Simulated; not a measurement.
Consider the interaction energy of a dimer with the counterpoise correction of CH4FN, SMILES NCF (Python API).

`dimer.py`
```python
'''Binding of a CH4FN dimer at a trial geometry.'''

import dft as az

FIRST = [
    ('N', (-0.4405, -0.1727, -0.7792)),
    ('C', (0.4467, -0.1284, 0.3049)),
    ('F', (-0.0949, 0.7018, 1.2337)),
    ('H', (-1.3172, -0.3887, -0.4071)),
    ('H', (-0.6129, 0.8366, -1.0887)),
    ('H', (0.5651, -1.1072, 0.7358)),
    ('H', (1.4534, 0.2585, 0.0005)),
]
SECOND = [
    ('N', (-0.8786, -1.3102, -3.6261)),
    ('C', (-0.5398, -2.6692, -3.5743)),
    ('F', (0.6285, -2.7663, -2.8882)),
    ('H', (-0.8428, -0.9837, -2.7064)),
    ('H', (-0.0407, -0.7906, -4.041)),
    ('H', (-1.2989, -3.2278, -3.0552)),
    ('H', (-0.4076, -3.1023, -4.5994)),
]

def energy(atoms, ghosts=()):
    molecule = az.Crystal.molecule()
    for symbol, xyz in atoms:
        molecule = molecule.atom(symbol, xyz)
    calc = (
        molecule.calculation()
        .basis(gaussian='def2-SVP')
        .correlation('MP2')
    )
    deck = calc.input()
    if ghosts:
        deck = deck.set(az.key.basis.gaussian.ghost_atoms, [{'symbol': s, 'position_ang': list(xyz)} for s, xyz in ghosts])
    return az.Session.from_dict(deck).plan().execute().report['free_energy_ev']

# monomers in their own basis and in the basis of the dimer
both = energy(FIRST + SECOND)
alone = energy(FIRST) + energy(SECOND)
ghosted = energy(FIRST, SECOND) + energy(SECOND, FIRST)
print(f'dimer {both:.6f} eV')
print(f'interaction, uncorrected   {23.060548 * (both - alone):8.3f} kcal/mol')
print(f'interaction, counterpoise  {23.060548 * (both - ghosted):8.3f} kcal/mol')
print(f'basis-set superposition    {23.060548 * (alone - ghosted):8.3f} kcal/mol')
```

How large is the interaction at this pose, and how much of it is basis-set superposition?

Uncorrected it is -3.752 kcal/mol, with the counterpoise correction -1.080 kcal/mol; the difference, 2.67 kcal/mol, is the superposition error.

The output:

`python dimer.py` gives:
```text
dimer -10580.921409 eV
interaction, uncorrected     -3.752 kcal/mol
interaction, counterpoise    -1.080 kcal/mol
basis-set superposition       2.672 kcal/mol
```

Caveats:
- Total energies depend on the basis set; only differences at equal settings carry meaning.
- The dimer is a generated trial pose of unrelaxed monomers, not a minimum, so the figure is no binding energy, and the basis set is small.
- Wall time of the script: 5.3 s on 1 thread of Intel(R) Xeon(R) 6975P-C (Granite Rapids), with other jobs on the host, peak memory 0.29 GiB.

(Lines on the test bed's own set-up are left out of the output.)
